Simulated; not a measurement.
**SiCN (quartet): trial inputs and their diagnosis at distance N2–Si3 = 2.675 Å**

2 inputs are run for SiCN (quartet) as typed; the log has to tell whether the result can be used and what must change.

Program: an electronic-structure code, Gaussian basis. Level of theory: the settings change from run to run. These are calculated values, not measurements.

25 further runs of the same task are left out: 5 for a known fault of the program, 2 for a mislabelled method, 11 that didn't finish, 7 set aside as unsound or not needed.

## (1) What is computed

The geometry derives from a PBE0/def2-TZVP stationary point (not a proven minimum). One bond is set to the value named and the two fragments are kept rigid.

3 atoms, charge 0, spin multiplicity 4.

Atoms are counted from 1 here; the program's logs count them from 0.

Bond lengths: C1–N2 1.181 Å.

Coordinates:

```
C     0.00000    0.00000   -1.67907
N     0.00000    0.00000   -0.49797
Si    0.00000    0.00000    2.17703
```

## (2) Input 1

The input, in.yaml:

```yaml
crystal:
  periodic: [false, false, false]
  atoms:
    - {symbol: C, position_ang: [0.000000, 0.000000, -1.679067]}
    - {symbol: N, position_ang: [0.000000, 0.000000, -0.497967]}
    - {symbol: Si, position_ang: [0.000000, 0.000000, 2.177033]}
basis:
  gaussian: {orbitals: STO-3G, point_charges: [{charge: -1.00, position_ang: [3.799, 0.892, -0.044]}]}
magnetization: {spin_polarized: false, initial_magnetization: 3}
hamiltonian: {xc: r2scan}
correlation: {method: fic_mrcisd_q, electrons: outside_noble_gas, active_space: {window: {electrons: 5, orbitals: 5}}}
accuracy: high
```

Launch:

```
> dft run in.yaml --threads 1 --pin off --events-out ev --progress --plain --max-ram 2393MiB
```

The program printed:

```text
Error: invalid value for `correlation.active_space`: it starts from restricted Hartree–Fock orbitals; set hamiltonian.xc: hf without magnetization.spin_polarized
```

Run time: 0.03 s. Hardware: 1 thread of Intel Xeon 6975P-C, shared host.

**Diagnosis.** The run was refused. An active space is asked on a functional's orbitals. Fix: start from Hartree-Fock.

## (3) Input 2

The input, in.yaml:

```yaml
crystal:
  periodic: [false, false, false]
  atoms:
    - {symbol: C, position_ang: [0.000000, 0.000000, -1.679067]}
    - {symbol: N, position_ang: [0.000000, 0.000000, -0.497967]}
    - {symbol: Si, position_ang: [0.000000, 0.000000, 2.177033]}
basis:
  gaussian: {orbitals: STO-3G}
correlation: {active_space: {window: {electrons: 5, orbitals: 5}}}
scf: {lower_state_search: off}
magnetization: {spin_polarized: true, initial_magnetization: 3}
```

The command is unchanged.

The program printed:

```text
Error: invalid value for `correlation.active_space`: it starts from restricted Hartree–Fock orbitals; set hamiltonian.xc: hf without magnetization.spin_polarized
```

Run time: 0.03 s. Hardware: 1 thread of Intel Xeon 6975P-C, shared host.

What is wrong: The run was refused. An active space is asked on unrestricted orbitals. Cure: drop spin_polarized: true.

## (4) How the runs ended

| input | level | ended | cause | time |
| --- | --- | --- | --- | --- |
| 1 | MRCISD+Q(5,5)/STO-3G | refused | an active space is asked on a functional's orbitals | 0.03 s |
| 2 | CASSCF(5,5)/STO-3G | refused | an active space is asked on unrestricted orbitals | 0.03 s |

2 refused.
